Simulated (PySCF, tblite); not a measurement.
# CH₄O: deprotonation, part 2 of 3

tblite 0.8.0 and PySCF 2.14.0. Atoms count from 0. Earlier steps stand in the parts before.

## 12. Single point (CH₃O radical): M06-2X/ma-def2-TZVP

Geometry: PBE0-D3(BJ)/ma-def2-SVP, that of another charge or spin state.

Job settings and geometry (Å):

```
{"job": {"kind": "sp", "xc": "M06-2X", "basis": "ma-def2-TZVP", "grid": 3}, "charge": 0, "multiplicity": 2}
C     -0.274508    -0.036303    -0.032114
O      0.939050    -0.391768    -0.411333
H     -0.372437     0.386228     1.031932
H     -1.070957    -0.864551    -0.031292
H     -0.784830     0.780983    -0.658228
```

Log:

```text
final grid: 57624 points
cycle   1  E = -114.9309932117  dE =  1.203e-02  |g| = 5.287e-01  |ddm| = 6.551e-01
cycle   2  E = -114.8782521481  dE =  5.274e-02  |g| = 6.386e-01  |ddm| = 6.361e-01
cycle   3  E = -115.0312303135  dE = -1.530e-01  |g| = 3.440e-02  |ddm| = 4.254e-01
cycle   4  E = -115.0321752580  dE = -9.449e-04  |g| = 2.440e-02  |ddm| = 3.855e-02
cycle   5  E = -115.0325810371  dE = -4.058e-04  |g| = 7.436e-03  |ddm| = 1.672e-02
cycle   6  E = -115.0326872749  dE = -1.062e-04  |g| = 1.074e-03  |ddm| = 1.517e-02
cycle   7  E = -115.0326896810  dE = -2.406e-06  |g| = 3.608e-04  |ddm| = 2.078e-03
cycle   8  E = -115.0326898740  dE = -1.930e-07  |g| = 1.373e-04  |ddm| = 5.722e-04
cycle   9  E = -115.0326899227  dE = -4.873e-08  |g| = 6.474e-05  |ddm| = 3.022e-04
cycle  10  E = -115.0326899464  dE = -2.371e-08  |g| = 5.839e-05  |ddm| = 1.784e-04
cycle  11  E = -115.0326899685  dE = -2.205e-08  |g| = 5.818e-05  |ddm| = 1.658e-04
cycle  12  E = -115.0326899812  dE = -1.274e-08  |g| = 5.817e-05  |ddm| = 9.553e-05
cycle  13  E = -115.0326899767  dE =  4.529e-09  |g| = 5.816e-05  |ddm| = 3.398e-05
converged SCF energy = -115.0326899767
```

It took 6.1 s on 1 thread of Arm Neoverse V1, shared host.

## 13. Geometry optimisation with GFN2-xTB

This step treats CH3O−, `[CH2-]O`.

Job settings and geometry (Å):

```
{"job": {"kind": "relax", "xc": "GFN2-xTB", "basis": "xTB"}, "charge": -1, "multiplicity": 1}
C     -0.334000    -0.009400     0.003700
O      0.914100    -0.396500    -0.437800
H     -1.066500    -0.649600    -0.499800
H     -0.577700     1.061600    -0.275600
H      1.586500     0.131100     0.031900
```

Log:

```text
step      E/eV     max force
  0    -211.67136    5.313
  1    -212.09409    1.464
  2    -212.13724    0.649
  3    -212.15020    0.324
  4    -212.15406    0.245
  5    -212.15784    0.114
  6    -212.15829    0.069
  7    -212.15859    0.065
  8    -212.15882    0.070
  9    -212.15925    0.103
 10    -212.15983    0.112
 11    -212.16054    0.090
 12    -212.16117    0.099
 13    -212.16180    0.110
 14    -212.16251    0.137
 15    -212.16344    0.169
 16    -212.16438    0.137
 17    -212.16498    0.077
 18    -212.16526    0.054
 19    -212.16545    0.068
 20    -212.16554    0.103
 21    -212.16570    0.055
 22    -212.16577    0.016
 23    -212.16579    0.008
```

Relaxation path:

```csv
step,energy from step 0 (eV),largest force (eV/Å)
0,0.0000,5.3130
1,-0.4227,1.4642
2,-0.4659,0.6493
3,-0.4788,0.3243
4,-0.4827,0.2453
5,-0.4865,0.1143
6,-0.4869,0.0688
7,-0.4872,0.0648
8,-0.4875,0.0702
9,-0.4879,0.1031
10,-0.4885,0.1121
11,-0.4892,0.0903
12,-0.4898,0.0986
13,-0.4904,0.1095
14,-0.4912,0.1365
15,-0.4921,0.1688
16,-0.4930,0.1373
17,-0.4936,0.0766
18,-0.4939,0.0544
19,-0.4941,0.0677
20,-0.4942,0.1026
21,-0.4943,0.0554
22,-0.4944,0.0164
23,-0.4944,0.0081
```

Close pairs (by a distance rule), those that changed most:

```csv
bond,before (Å),after (Å),change (Å)
C0–O1,1.379,1.540,+0.161
C0–H2,1.095,1.137,+0.041
C0–H3,1.133,1.152,+0.019
O1–H4,0.975,0.962,-0.013
```

The end geometry stands in the next job.

## 14. Infrared spectrum with GFN2-xTB

Job settings and geometry (Å):

```
{"job": {"kind": "ir", "xc": "GFN2-xTB", "basis": "xTB"}, "charge": -1, "multiplicity": 1}
C     -0.372154     0.034382     0.099725
O      0.983656    -0.285917    -0.557375
H     -1.062043    -0.666408    -0.470400
H     -0.641862     1.055556    -0.359903
H      1.614861    -0.000471     0.110331
```

Log:

```text
mode    cm-1     km/mol
  1     167.9     86.10
  2     823.3    100.09
  3    1035.5     13.40
  4    1190.3     17.74
  5    1256.3     58.78
  6    1523.6     85.45
  7    2296.7    840.16
  8    2479.8    469.22
  9    3565.0     38.66
ZPE 85.762  H(298)-E 97.653  G(298)-E 25.471 kJ/mol  S 242.10 J/(mol K)
```

Which atoms move in the most intense modes:

```csv
cm⁻¹,km/mol,atoms
168,86.1,"H4 69 %, H2 13 %, H3 12 %"
823,100.1,"C0 50 %, O1 46 %"
1190,17.7,"H3 82 %, C0 11 %"
1256,58.8,"H2 44 %, H4 35 %, C0 12 %"
1524,85.5,"H2 47 %, H3 45 %"
2297,840.2,H3 87 %
2480,469.2,H2 89 %
3565,38.7,H4 94 %
```

## 15. Geometry optimisation at PBE0-D3(BJ)/ma-def2-SVP

This step treats CH3O−, `[CH2-]O`.

Job settings and geometry (Å):

```
{"job": {"xc": "PBE0", "basis": "ma-def2-SVP", "d3": "d3bj", "grid": 1, "kind": "geom"}, "charge": -1, "multiplicity": 1}
C     -0.372154     0.034382     0.099725
O      0.983656    -0.285917    -0.557375
H     -1.062043    -0.666408    -0.470400
H     -0.641862     1.055556    -0.359903
H      1.614861    -0.000471     0.110331
```

Log:

```text
step   0  E = -114.83172010  max force = 0.020749
step   1  E = -114.83466534  max force = 0.005626
step   2  E = -114.83491482  max force = 0.002917
step   3  E = -114.83500372  max force = 0.001132
step   4  E = -114.83503055  max force = 0.000894
step   5  E = -114.83504062  max force = 0.000771
step   6  E = -114.83504365  max force = 0.000200
optimisation converged
```

Wall time 3.1 s (1 thread of Arm Neoverse V1, shared host).

The steps of the relaxation:

```csv
step,energy from step 0 (eV),largest force component (eV/Å)
0,0.0000,1.0670
1,-0.0801,0.2893
2,-0.0869,0.1500
3,-0.0894,0.0582
4,-0.0901,0.0460
5,-0.0904,0.0396
6,-0.0904,0.0103
```

Close pairs (by a distance rule), those that changed most:

```csv
bond,before (Å),after (Å),change (Å)
C0–O1,1.540,1.486,-0.055
C0–H3,1.152,1.119,-0.033
C0–H2,1.137,1.119,-0.018
O1–H4,0.962,0.954,-0.008
```

The next job starts from the end point, and lists it.

```csv
at the end point,value
point group (found at 0.08 Å tolerance),Cs
"rotational constants (GHz, main isotopes)","172.7, 25.168, 24.886"
```

## 16. Harmonic vibrations (CH₃O−, [CH2-]O, multiplicity 1): PBE0-D3(BJ)/ma-def2-SVP

Job settings and geometry (Å):

```
{"job": {"xc": "PBE0", "basis": "ma-def2-SVP", "d3": "d3bj", "grid": 2, "kind": "hessian"}, "charge": -1, "multiplicity": 1}
C     -0.285354    -0.205659     0.011658
O      0.904948     0.486615    -0.545826
H     -0.343475    -1.186707    -0.523037
H     -1.171485     0.368423    -0.359181
H      1.416696     0.673856     0.237016
```

Log:

```text
coarse grid: 4032 points
cycle   1  E = -114.6939272438  dE =  2.890e-02  |g| = 6.573e-01  |ddm| = 2.011e+00
cycle   2  E = -114.4560931874  dE =  2.378e-01  |g| = 1.210e+00  |ddm| = 2.416e+00
cycle   3  E = -114.8123197506  dE = -3.562e-01  |g| = 3.265e-02  |ddm| = 1.680e+00
cycle   4  E = -114.8125837425  dE = -2.640e-04  |g| = 1.387e-02  |ddm| = 6.878e-02
cycle   5  E = -114.8126195740  dE = -3.583e-05  |g| = 7.301e-03  |ddm| = 1.654e-02
cycle   6  E = -114.8126300732  dE = -1.050e-05  |g| = 2.357e-03  |ddm| = 9.299e-03
cycle   7  E = -114.8126317068  dE = -1.634e-06  |g| = 2.388e-04  |ddm| = 2.897e-03
final grid: 38536 points
cycle   8  E = -114.8350530383  dE = -4.765e-06  |g| = 7.243e-03  |ddm| = 1.502e-02
cycle   9  E = -114.8350339943  dE =  1.904e-05  |g| = 1.201e-02  |ddm| = 1.656e-02
cycle  10  E = -114.8350646329  dE = -3.064e-05  |g| = 2.052e-04  |ddm| = 9.159e-03
cycle  11  E = -114.8350646429  dE = -1.004e-08  |g| = 1.582e-04  |ddm| = 6.858e-04
cycle  12  E = -114.8350646500  dE = -7.015e-09  |g| = 4.655e-05  |ddm| = 4.207e-04
cycle  13  E = -114.8350646510  dE = -1.018e-09  |g| = 7.708e-06  |ddm| = 3.109e-04
cycle  14  E = -114.8350646510  dE = -5.568e-11  |g| = 1.070e-06  |ddm| = 9.431e-05
converged SCF energy = -114.8350646510

mode    cm-1
  1     387.1
  2     848.0
  3     963.6
  4    1176.8
  5    1188.2
  6    1442.9
  7    2865.7
  8    2911.0
  9    3987.1
ZPE 94.328  H(298)-E 105.484  G(298)-E 35.265 kJ/mol  S 235.51 J/(mol K)
```

It took 10 s on 1 thread of Arm Neoverse V1, shared host; peak memory 0.68 GiB.

Zero-point energy 94.33 kJ/mol (xTB gave 85.76).

## 17. Single point (CH3O−, [CH2-]O, multiplicity 1): M06-2X/ma-def2-TZVP

Geometry: PBE0-D3(BJ)/ma-def2-SVP.

Job settings and geometry (Å):

```
{"job": {"kind": "sp", "xc": "M06-2X", "basis": "ma-def2-TZVP", "grid": 3}, "charge": -1, "multiplicity": 1}
C     -0.285354    -0.205659     0.011658
O      0.904948     0.486615    -0.545826
H     -0.343475    -1.186707    -0.523037
H     -1.171485     0.368423    -0.359181
H      1.416696     0.673856     0.237016
```

Log:

```text
coarse grid: 17776 points
cycle   1  E = -114.9402203439  dE =  1.081e-02  |g| = 6.327e-01  |ddm| = 1.445e+00
cycle   2  E = -114.8609199873  dE =  7.930e-02  |g| = 9.252e-01  |ddm| = 1.950e+00
cycle   3  E = -115.0428716854  dE = -1.820e-01  |g| = 3.484e-02  |ddm| = 1.289e+00
cycle   4  E = -115.0432501812  dE = -3.785e-04  |g| = 1.321e-02  |ddm| = 7.548e-02
cycle   5  E = -115.0432996223  dE = -4.944e-05  |g| = 7.513e-03  |ddm| = 2.778e-02
cycle   6  E = -115.0433143102  dE = -1.469e-05  |g| = 2.378e-03  |ddm| = 9.493e-03
cycle   7  E = -115.0433170828  dE = -2.773e-06  |g| = 3.884e-04  |ddm| = 6.780e-03
final grid: 57624 points
cycle   8  E = -115.0435236270  dE = -2.943e-06  |g| = 8.148e-04  |ddm| = 8.126e-03
cycle   9  E = -115.0435237068  dE = -7.981e-08  |g| = 9.170e-04  |ddm| = 2.307e-03
cycle  10  E = -115.0435238519  dE = -1.451e-07  |g| = 1.153e-04  |ddm| = 6.881e-04
cycle  11  E = -115.0435238676  dE = -1.573e-08  |g| = 3.505e-05  |ddm| = 1.045e-03
cycle  12  E = -115.0435238699  dE = -2.286e-09  |g| = 2.532e-05  |ddm| = 4.209e-04
converged SCF energy = -115.0435238699
```

Wall time 2.1 s (1 thread of Arm Neoverse V1, shared host).

## 18. Single point (CH₃O radical): M06-2X/ma-def2-TZVP

Geometry: PBE0-D3(BJ)/ma-def2-SVP, that of another charge or spin state.

Job settings and geometry (Å):

```
{"job": {"kind": "sp", "xc": "M06-2X", "basis": "ma-def2-TZVP", "grid": 3}, "charge": 0, "multiplicity": 2}
C     -0.285354    -0.205659     0.011658
O      0.904948     0.486615    -0.545826
H     -0.343475    -1.186707    -0.523037
H     -1.171485     0.368423    -0.359181
H      1.416696     0.673856     0.237016
```

Log:

```text
final grid: 57624 points
cycle   1  E = -114.9911115605  dE = -2.937e-02  |g| = 2.662e-01  |ddm| = 4.714e-01
cycle   2  E = -115.0021991123  dE = -1.109e-02  |g| = 2.163e-01  |ddm| = 2.980e-01
cycle   3  E = -115.0250855195  dE = -2.289e-02  |g| = 3.388e-02  |ddm| = 1.400e-01
cycle   4  E = -115.0255061080  dE = -4.206e-04  |g| = 9.872e-03  |ddm| = 1.870e-02
cycle   5  E = -115.0255999801  dE = -9.387e-05  |g| = 2.497e-03  |ddm| = 1.370e-02
cycle   6  E = -115.0256123739  dE = -1.239e-05  |g| = 8.316e-04  |ddm| = 5.991e-03
cycle   7  E = -115.0256134181  dE = -1.044e-06  |g| = 2.117e-04  |ddm| = 1.733e-03
cycle   8  E = -115.0256134956  dE = -7.759e-08  |g| = 6.530e-05  |ddm| = 4.208e-04
cycle   9  E = -115.0256135037  dE = -8.047e-09  |g| = 1.980e-05  |ddm| = 1.634e-04
converged SCF energy = -115.0256135037
```

Wall time 4.2 s (1 thread of Arm Neoverse V1, shared host).

## 19. Deprotonation: M06-2X/ma-def2-TZVP

This step combines the energies above: geometries from PBE0-D3(BJ)/ma-def2-SVP, zero-point and thermal terms from PBE0-D3(BJ)/ma-def2-SVP.

Job settings and geometry (Å):

```
{"job": {"kind": "ac", "geom": {"xc": "PBE0", "basis": "ma-def2-SVP", "d3": "d3bj", "grid": 1}, "hess": 1, "level": {"xc": "M06-2X", "basis": "ma-def2-TZVP", "grid": 3}}, "charge": 0, "multiplicity": 1}
C     -0.350199    -0.003326     0.009010
O      0.924793    -0.405149    -0.414797
H     -0.496445    -0.128330     1.098254
H     -1.083951    -0.641967    -0.502974
H     -0.575176     1.046958    -0.255025
H      1.589747     0.134921     0.020534
```

Output (the driver's rows laid out field by field):

```text
deprotonation site by site, M06-2X/ma-def2-TZVP // PBE0-D3(BJ)/ma-def2-SVP

row 1
  formula                 CH3O
  charge                  -1
  multiplicity            1
  smiles                  C[O-]
  kept                    yes
  pieces                  1
  point_group             C3v
  atom                    1
  element                 O
  electronic              1631.52
  enthalpy                1593.79
  free_energy             1566.44
  vertical_detachment_ev  1.684
  share_gas               1.0

row 2
  formula                 CH3O
  charge                  -1
  multiplicity            1
  smiles                  [CH2-]O
  kept                    yes
  pieces                  1
  point_group             Cs
  atom                    0
  element                 C
  electronic              1765.59
  enthalpy                1730.8
  free_energy             1699.02
  vertical_detachment_ev  0.487
  share_gas               5.929e-24
```

Run time: 61 s. Hardware: 1 thread of Arm Neoverse V1, shared host.

Energy needed to remove a proton (kJ/mol, gas phase, 298 K for the thermal columns):

```csv
site,product,electronic,enthalpy,free energy
O1,C[O-],1631.5,1593.8,1566.4
C0,[CH2-]O,1765.6,1730.8,1699.0
```

## 20. Single point (CH4O): wavefunction

Geometry: PBE0-D3(BJ)/ma-def2-SVP.

Job settings and geometry (Å):

```
{"job": {"kind": "sp", "xc": "CCSD(T)", "basis": "ma-def2-TZVP", "grid": 2}, "charge": 0, "multiplicity": 1}
C     -0.350199    -0.003326     0.009010
O      0.924793    -0.405149    -0.414797
H     -0.496445    -0.128330     1.098254
H     -1.083951    -0.641967    -0.502974
H     -0.575176     1.046958    -0.255025
H      1.589747     0.134921     0.020534
```

Level: wavefunction single point, frozen core, gas phase.

Log:

```text
final grid: 43904 points
cycle   1  E = -115.0456242346  dE =  5.963e-02  |g| = 4.725e-01  |ddm| = 1.420e+00
cycle   2  E = -115.0803123012  dE = -3.469e-02  |g| = 2.697e-01  |ddm| = 3.605e-01
cycle   3  E = -115.0922426647  dE = -1.193e-02  |g| = 3.977e-02  |ddm| = 1.244e-01
cycle   4  E = -115.0926458769  dE = -4.032e-04  |g| = 8.781e-03  |ddm| = 3.139e-02
cycle   5  E = -115.0926709426  dE = -2.507e-05  |g| = 2.155e-03  |ddm| = 8.817e-03
cycle   6  E = -115.0926727444  dE = -1.802e-06  |g| = 6.204e-04  |ddm| = 2.717e-03
cycle   7  E = -115.0926729325  dE = -1.881e-07  |g| = 1.465e-04  |ddm| = 9.723e-04
cycle   8  E = -115.0926729464  dE = -1.385e-08  |g| = 2.542e-05  |ddm| = 2.520e-04
cycle   9  E = -115.0926729468  dE = -4.072e-10  |g| = 4.859e-06  |ddm| = 3.971e-05
converged SCF energy = -115.0926729468
E(HF, exact integrals) = -115.0926966676
E(MP2) = -115.5089431664
E(CCSD) = -115.5292437981
E(CCSD(T)) = -115.5432578226
T1 diagnostic = 0.0095
```

Run time: 18 s. Hardware: 1 thread of Arm Neoverse V1, shared host; peak memory 0.68 GiB.

## 21. Single point (CH3O−, C[O-], multiplicity 1): wavefunction

Geometry: PBE0-D3(BJ)/ma-def2-SVP.

Job settings and geometry (Å):

```
{"job": {"kind": "sp", "xc": "CCSD(T)", "basis": "ma-def2-TZVP", "grid": 2}, "charge": -1, "multiplicity": 1}
C     -0.274508    -0.036303    -0.032114
O      0.939050    -0.391768    -0.411333
H     -0.372437     0.386228     1.031932
H     -1.070957    -0.864551    -0.031292
H     -0.784830     0.780983    -0.658228
```

Level: wavefunction single point, frozen core, gas phase.

Log:

```text
final grid: 38536 points
cycle   1  E = -114.3308811480  dE =  1.325e-02  |g| = 7.627e-01  |ddm| = 1.372e+00
cycle   2  E = -114.3732019999  dE = -4.232e-02  |g| = 6.774e-01  |ddm| = 1.230e+00
cycle   3  E = -114.4563249939  dE = -8.312e-02  |g| = 3.654e-02  |ddm| = 5.509e-01
cycle   4  E = -114.4568568602  dE = -5.319e-04  |g| = 9.795e-03  |ddm| = 6.055e-02
cycle   5  E = -114.4568908632  dE = -3.400e-05  |g| = 3.522e-03  |ddm| = 1.572e-02
cycle   6  E = -114.4568950416  dE = -4.178e-06  |g| = 9.846e-04  |ddm| = 4.527e-03
cycle   7  E = -114.4568955608  dE = -5.192e-07  |g| = 1.960e-04  |ddm| = 2.200e-03
cycle   8  E = -114.4568955897  dE = -2.887e-08  |g| = 4.037e-05  |ddm| = 5.702e-04
cycle   9  E = -114.4568955909  dE = -1.272e-09  |g| = 8.817e-06  |ddm| = 1.283e-04
converged SCF energy = -114.4568955909
E(HF, exact integrals) = -114.4569380118
E(MP2) = -114.8905540574
E(CCSD) = -114.9029308253
E(CCSD(T)) = -114.9200944195
T1 diagnostic = 0.0157
```

Wall time 14 s (1 thread of Arm Neoverse V1, shared host); peak memory 0.63 GiB.

(Continued in part 3 of 3.)
